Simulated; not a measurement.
Species: H2O, charge 0, singlet. H2O (SMILES O).
B3LYP-D3(BJ)/def2-TZVP minimum from the program:
```xyz
3

O      0.0070     0.0013     0.1167
H     -0.0500     0.7593    -0.4742
H     -0.0062    -0.7700    -0.4592
```
Charge 0, spin multiplicity 1.

Property: enthalpy of formation at 298 K (by atomisation, with harmonic B3LYP-D3(BJ) thermal terms and the atoms' measured values of the G2/97 table; no spin-orbit terms), in kcal/mol. Open shells are spin-unrestricted; no spin-orbit coupling. CBS(X,Y): correlation extrapolated as X^-3, Hartree-Fock from the larger set (Q,5: extrapolated as (X+1)exp(-9√X)). A bracket is a step between two methods taken in the basis named. Functionals run without relativity, which enters their misses. 'core' is core correlation in cc-pwCVTZ, 'X2C' scalar relativity in cc-pVTZ-DK, both at CCSD(T). Full CI freezes restricted core orbitals, also for open shells; the composite that ends in it estimates full CI at the basis-set limit. Where a partner has so few electrons that a lower coupled-cluster level is exact, that level stands in.

Measured: -57.8 kcal/mol, -241.8 kJ/mol (Active Thermochemical Tables 1.112 (ions: stationary electron), as tabulated in the package chemicals); atomic spin-orbit terms, which the calculations lack, would raise the computed values.

How far off this value is PBE/def2-TZVPD, in which direction, and which of these levels come nearer: r2SCAN/def2-TZVPD, wB97M-V/def2-TZVPD, CCSD(T)/CBS(cc-pVQZ,cc-pV5Z) + core + X2C?

PBE gives -58.1 kcal/mol, 0.3 kcal/mol below it. Errors of the others: r2SCAN/def2-TZVPD 4.4; wB97M-V/def2-TZVPD 2.2; CCSD(T)/CBS(cc-pVQZ,cc-pV5Z) + core + X2C -0.3; CCSD(T)/CBS(cc-pVQZ,cc-pV5Z) + [CCSDT(Q) - CCSD(T)]/cc-pV5Z + [FCI - CCSDT(Q)]/cc-pVDZ + core + X2C -0.4 kcal/mol. Nearer than PBE: none.
